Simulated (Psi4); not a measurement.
# BNH6 (B(NH3)H3): SCS-DLPNO-MP2/cc-pCVDZ (density fitting, density fitting for correlation, pno convergence normal), part 2 of 2

Psi4 1.11. Earlier steps stand in the parts before.

## 3. The distorted shape

Contents of run.py:

```python
import psi4

psi4.set_memory('1600 MB')
psi4.set_num_threads(1)
psi4.set_output_file('run.log', False)

mol = psi4.geometry("""
0 1
B      0.08901744    -0.13599036    -1.58486417
N      0.00867762    -0.07941952     1.60976320
H     -1.87697803     0.17552910     2.24503054
H      0.92245469     1.46304675     2.05195911
H      0.88928811    -1.68923563     2.23519074
H      2.23217473    -0.01234747    -2.15379645
H     -1.15559398     1.91886570    -2.00736158
H     -1.07705885    -1.71840166    -2.10401918
units au
symmetry c1
""")

options = {'basis': 'cc-pCVDZ', 'reference': 'rhf', 'scf_type': 'df', 'pno_convergence': 'normal'}
psi4.set_options(options)

energy_value, wavefunction = psi4.energy('scs-dlpno-mp2', return_wfn=True)
print(f'total energy {energy_value:.8f} hartree = {energy_value * 27.211386:.5f} eV')
```

Started as:

```console
$ python run.py
```

run.log:

```text
h
    h
    h

    -----------------------------------------------------------------------

    Memory:     1.5 GiB
    Threads:    1
                ecpint, einsums, f̶o̶r̶t̶e̶, gauxc, gcp, g̶d̶m̶a̶, geometric, g̶p̶u̶_̶d̶f̶c̶c̶,
                i̶n̶t̶e̶g̶r̶a̶t̶o̶r̶x̶x̶, i̶p̶i̶, libefp, m̶d̶i̶, m̶p̶2̶d̶, m̶r̶c̶c̶, ooo,
                o̶p̶e̶n̶f̶e̶r̶m̶i̶o̶n̶p̶s̶i̶4̶, pcmsolver, p̶s̶i̶4̶f̶o̶c̶k̶c̶i̶, p̶s̶i̶x̶a̶s̶,
                p̶y̶e̶i̶n̶s̶u̶m̶s̶, r̶e̶s̶p̶, s̶i̶m̶i̶n̶t̶, s̶n̶s̶m̶p̶2̶,
                v̶2̶r̶d̶m̶_̶c̶a̶s̶s̶c̶f̶

   => Loading Basis Set <=

    Name: CC-PCVDZ
    Role: ORBITAL
    Keyword: BASIS

         ---------------------------------------------------------
                                   SCF
                              RHF Reference
                        1 Threads,   1525 MiB Core
         ---------------------------------------------------------

  ==> Geometry <==

    Molecular point group: c1
    Full point group: C1

    Geometry (in Bohr), charge = 0, multiplicity = 1:

       Center              X                  Y                   Z               Mass
    ------------   -----------------  -----------------  -----------------  -----------------
         B            0.055684267321    -0.056441172797    -1.757516708944    11.009305360000
         N           -0.024655552679     0.000129667203     1.437110661056    14.003074004430
         H           -1.910311202679     0.255078287203     2.072378001056     1.007825032230
         H            0.889121517321     1.542595937203     1.879306571056     1.007825032230
         H            0.855954937321    -1.609686442797     2.062538201056     1.007825032230
         H            2.198841557321     0.067201717203    -2.326448988944     1.007825032230
         H           -1.188927152679     1.998414887203    -2.180014118944     1.007825032230
         H           -1.110392022679    -1.638852472797    -2.276671718944     1.007825032230

  Running in c1 symmetry.

  Rotational constants: A =      2.44881  B =      0.59085  C =      0.57910 [cm^-1]
  Rotational constants: A =  73413.51412  B =  17713.26468  C =  17360.88514 [MHz]
  Nuclear repulsion =   40.604185642828512

  Charge       = 0
  Multiplicity = 1
  Electrons    = 18
  Nalpha       = 9
  Nbeta        = 9

  ==> Algorithm <==

  SCF Algorithm Type is DF.
  DIIS enabled.
  MOM disabled.
  Fractional occupation disabled.
  Guess Type is SAD.
  Energy threshold   = 1.00e-08
  Density threshold  = 1.00e-08
  Integral threshold = 1.00e-12

  ==> Primary Basis <==

  Basis Set: CC-PCVDZ
    Blend: CC-PCVDZ
    Number of shells: 34
    Number of basis functions: 66
    Number of Cartesian functions: 68
    Spherical Harmonics?: true
    Max angular momentum: 2

   => Loading Basis Set <=

    Name: (CC-PCVDZ AUX)
    Role: JKFIT
    Keyword: DF_BASIS_SCF

  ==> Integral Setup <==

  DFHelper Memory: AOs need 0.010 GiB; user supplied 1.118 GiB.
  SCF_SUBTYPE=INCORE selected. In-core MEM_DF algorithm will be used.
  Using in-core AOs.

  ==> MemDFJK: Density-Fitted J/K Matrices <==

    J tasked:                   Yes
    K tasked:                   Yes
    wK tasked:                   No
    Memory [MiB]:              1144
    Algorithm:                 Core
    Schwarz Cutoff:           1E-12
    Mask sparsity (%):       0.5510
    Fitting Condition:        1E-10

   => Auxiliary Basis Set <=

  Basis Set: (CC-PCVDZ AUX)
    Blend: DEF2-UNIVERSAL-JKFIT
    Number of shells: 86
    Number of basis functions: 260
    Number of Cartesian functions: 302
    Spherical Harmonics?: true
    Max angular momentum: 4

  Minimum eigenvalue in the overlap matrix is 7.1809815430E-03.
  Reciprocal condition number of the overlap matrix is 1.2883866308E-03.
    Using symmetric orthogonalization.

  ==> Pre-Iterations <==

  SCF Guess: Superposition of Atomic Densities via on-the-fly atomic UHF (no occupation information).

   -------------------------
    Irrep   Nso     Nmo
   -------------------------
     A         66      66
   -------------------------
    Total      66      66
   -------------------------

  ==> Iterations <==

                           Total Energy        Delta E     RMS |[F,P]|

   @DF-RHF iter SAD:   -81.97069741134581   -8.19707e+01   0.00000e+00
   @DF-RHF iter   1:   -82.52172494089261   -5.51028e-01   5.22539e-03 ADIIS/DIIS
   @DF-RHF iter   2:   -82.59492131521766   -7.31964e-02   1.85532e-03 ADIIS/DIIS
   @DF-RHF iter   3:   -82.60272357685822   -7.80226e-03   5.22380e-04 ADIIS/DIIS
   @DF-RHF iter   4:   -82.60370474973321   -9.81173e-04   1.68500e-04 ADIIS/DIIS
   @DF-RHF iter   5:   -82.60378714565648   -8.23959e-05   3.12842e-05 DIIS
   @DF-RHF iter   6:   -82.60379300959468   -5.86394e-06   6.53931e-06 DIIS
   @DF-RHF iter   7:   -82.60379324614530   -2.36551e-07   1.25272e-06 DIIS
   @DF-RHF iter   8:   -82.60379325435875   -8.21345e-09   2.09156e-07 DIIS
   @DF-RHF iter   9:   -82.60379325460362   -2.44867e-10   2.97052e-08 DIIS
   @DF-RHF iter  10:   -82.60379325460829   -4.67537e-12   5.87754e-09 DIIS
  Energy and wave function converged.

  ==> Post-Iterations <==

    Orbital Energies [Eh]
    ---------------------

    Doubly Occupied:

       1A    -15.640913     2A     -7.528485     3A     -1.234603
       4A     -0.733817     5A     -0.709284     6A     -0.702607
       7A     -0.501487     8A     -0.443128     9A     -0.392626

    Virtual:

      10A      0.137839    11A      0.213484    12A      0.224384
      13A      0.280551    14A      0.290668    15A      0.313258
      16A      0.337201    17A      0.449208    18A      0.478081
      19A      0.554484    20A      0.657382    21A      0.674462
      22A      0.703477    23A      0.816532    24A      0.830234
      25A      0.875785    26A      0.933242    27A      0.937704
      28A      0.975716    29A      1.001805    30A      1.030058
      31A      1.043068    32A      1.412206    33A      1.450666
      34A      1.487037    35A      1.526824    36A      1.585607
      37A      1.647348    38A      1.664318    39A      1.698036
      40A      1.929323    41A      1.938471    42A      2.015100
      43A      2.024358    44A      2.136652    45A      2.156567
      46A      2.202037    47A      2.255167    48A      2.410408
      49A      2.431145    50A      2.481539    51A      2.506048
      52A      2.666763    53A      2.749459    54A      2.773686
      55A      2.868876    56A      2.992378    57A      3.192145
      58A      3.282810    59A     13.910763    60A     16.331362
      61A     16.458871    62A     16.691815    63A     26.714503
      64A     30.789173    65A     31.218388    66A     31.432728

    Final Occupation by Irrep:
              A
    DOCC [     9 ]
    NA   [     9 ]
    NB   [     9 ]

  @DF-RHF Final Energy:   -82.60379325460829

   => Energetics <=

    Nuclear Repulsion Energy =             40.6041856428285115
    One-Electron Energy =                -190.6420562998732748
    Two-Electron Energy =                  67.4340774024364862
    Total Energy =                        -82.6037932546082914

Computation Completed

Properties will be evaluated at   0.000000,   0.000000,   0.000000 [a0]

Properties computed using the SCF density matrix

 Multipole Moments:

 ------------------------------------------------------------------------------------
     Multipole            Electronic (a.u.)      Nuclear  (a.u.)        Total (a.u.)
 ------------------------------------------------------------------------------------

 L = 1.  Multiply by 2.5417464519 to convert [e a0] to [Debye]
 Dipole X            :          0.1758600           -0.1598799            0.0159801
 Dipole Y            :         -0.4840504            0.3334537           -0.1505967
 Dipole Z            :          1.5355289            0.5032790            2.0388080
 Magnitude           :                                                    2.0444248

 ------------------------------------------------------------------------------------

	total time  =          1 seconds =       0.02 minutes

  //>>>>>>>>>>>>>>>>>>>>>>>>>>>>>>>>>>>//
  //             DLPNO-MP2             //
  //<<<<<<<<<<<<<<<<<<<<<<<<<<<<<<<<<<<//

   => Loading Basis Set <=

    Name: (CC-PCVDZ AUX)
    Role: RIFIT
    Keyword: DF_BASIS_MP2

   --------------------------------------------
                     DLPNO-MP2
   --------------------------------------------

  DLPNO convergence set to NORMAL.

  Detailed DLPNO thresholds and cutoffs:
    T_CUT_DO     = 1.000e-02
    T_CUT_PNO    = 1.000e-08
    T_CUT_DO_IJ  = 1.000e-05
    T_CUT_PRE    = 1.000e-06
    T_CUT_DO_PRE = 3.000e-02
    T_CUT_MKN    = 1.000e-03
    T_CUT_CLMO   = 1.000e-04
    T_CUT_CPAO   = 1.000e-04
    S_CUT        = 1.000e-08
    F_CUT        = 1.000e-05

  ==> Boys Localizer <==

    Convergence =   1.000E-12
    Maxiter     =        1000

    Iteration                   Metric       Residual
    @Boys    0   2.2910445025517401E+01              -
    @Boys    1   4.0225223082964021E+01   7.557591E-01
    @Boys    2   4.1414695389304093E+01   2.957031E-02
    @Boys    3   4.1435350673087953E+01   4.987429E-04
    @Boys    4   4.1435887973993538E+01   1.296721E-05
    @Boys    5   4.1435918910773708E+01   7.466180E-07
    @Boys    6   4.1435919793148514E+01   2.129493E-08
    @Boys    7   4.1435919836137543E+01   1.037482E-09
    @Boys    8   4.1435919838211703E+01   5.005704E-11
    @Boys    9   4.1435919838236643E+01   6.018944E-13

    Boys Localizer converged.

  ==> Forming Local MO Domains <==

    Auxiliary BFs per Local MO:
      Average =  443 AUX BFs (5 atoms)
      Min     =  141 AUX BFs (1 atoms)
      Max     =  618 AUX BFs (8 atoms)

    Projected AOs per Local MO:
      Average =   66 PAOs (8 atoms)
      Min     =   66 PAOs (8 atoms)
      Max     =   66 PAOs (8 atoms)

    Local MOs per Local MO:
      Average =    9 LMOs
      Min     =    9 LMOs
      Max     =    9 LMOs

    Screened 0 of 81 LMO pairs (0.00 %)
             0 pairs met overlap criteria
             9 pairs met energy criteria

    Screened LMO pair energy =  0.000000000000

  ==> Merging LMO Domains into LMO Pair Domains <==

    Auxiliary BFs per Local MO pair:
      Average =  547 AUX BFs (6 atoms)
      Min     =  141 AUX BFs (1 atoms)
      Max     =  618 AUX BFs (8 atoms)

    Local MOs per Local MO pair:
      Average =    9 LMOs
      Min     =    9 LMOs
      Max     =    9 LMOs

    Projected AOs per Local MO pair:
      Average =   66 PAOs (8 atoms)
      Min     =   66 PAOs (8 atoms)
      Max     =   66 PAOs (8 atoms)

    Coefficient sparsity in AO -> LMO transform:   0.00 %
    Coefficient sparsity in AO -> PAO transform:   0.00 %
    Coefficient sparsity in combined transforms:   0.00 %

    Storing transformed LMO/PAO integrals in sparse format.
    Required memory: 0.003 GiB (0.00 % reduction from dense format)

  ==> Transforming 3-Index Integrals to LMO/PAO basis <==

  ==> Forming Pair Natural Orbitals <==

    Natural Orbitals per Local MO pair:
      Avg:  33 NOs
      Min:  12 NOs
      Max:  48 NOs

    PNO truncation energy = -0.000016428650

  ==> Local MP2 <==

    E_CONVERGENCE = 1.00e-06
    R_CONVERGENCE = 1.00e-06

                     Corr. Energy    Delta E     Max R
  @LMP2 iter   0:  -0.367148633896 -3.671e-01  1.666e-03
  @LMP2 iter   1:  -0.370939064078 -3.790e-03  3.277e-04
  @LMP2 iter   2:  -0.371134612991 -1.955e-04  8.378e-05
  @LMP2 iter   3:  -0.371143820154 -9.207e-06  1.006e-05
  @LMP2 iter   4:  -0.371144056943 -2.368e-07  1.717e-06
  @LMP2 iter   5:  -0.371144062121 -5.178e-09  2.655e-07

  Total DLPNO-MP2 Correlation Energy:  -0.371160490771
    MP2 Correlation Energy:            -0.371144062121
    LMO Truncation Correction:          0.000000000000
    PNO Truncation Correction:         -0.000016428650

	total time  =          0 seconds =       0.00 minutes
```

On the terminal:

```text
total energy -82.99178875 hartree = -2258.32160 eV
```

Run time: 2 s. Hardware: 1 thread of Intel Xeon 6975P-C (Granite Rapids), shared host; peak memory 0.22 GiB.

## 4. Outcome

The summary covers parts 1 to 2.

Level: SCS-DLPNO-MP2/cc-pCVDZ (density fitting, density fitting for correlation, pno convergence normal).

```
                                              quantity         value
                             first shape: total energy  -83.01073 Eh
      first shape: HOMO energy (Hartree–Fock orbitals)     -11.22 eV
      first shape: LUMO energy (Hartree–Fock orbitals)       3.76 eV
    first shape: HOMO–LUMO gap (Hartree–Fock orbitals)      14.98 eV
                       first shape: correlation energy    -387.3 mEh
                         distorted shape: total energy  -82.99179 Eh
  distorted shape: HOMO energy (Hartree–Fock orbitals)     -10.68 eV
  distorted shape: LUMO energy (Hartree–Fock orbitals)       3.75 eV
distorted shape: HOMO–LUMO gap (Hartree–Fock orbitals)      14.43 eV
                   distorted shape: correlation energy    -388.0 mEh
                energy change with the atoms displaced      0.515 eV
```

In words: With the atoms displaced the energy rises by 0.52 eV (49.7 kJ/mol). The first shape isn't relaxed at this level, so the change isn't measured from a minimum.
